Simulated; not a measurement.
**How the LA phonon frequency at L of rock-salt HfN moves with the method**

No measured value is used here.

Put these levels in order of the LA phonon frequency at L that they give for rock-salt HfN, smallest first: LDA, PBE, PBEsol, r²SCAN.

r²SCAN (135 cm⁻¹), PBE (145 cm⁻¹), PBEsol (154 cm⁻¹), LDA (159 cm⁻¹)

Unless a cell is named, each level is at its own relaxed cell (LDA 11.15, PBE 11.76, PBEsol 11.40, r²SCAN 11.58 Å³/atom).

Density-functional levels without +SOC have no spin–orbit coupling. Each level is taken at its own relaxed cell. Cutoffs differ between the levels. The program's density-functional and Hartree–Fock values are scalar-relativistic unless marked +SOC, with PAW data made under PBE.
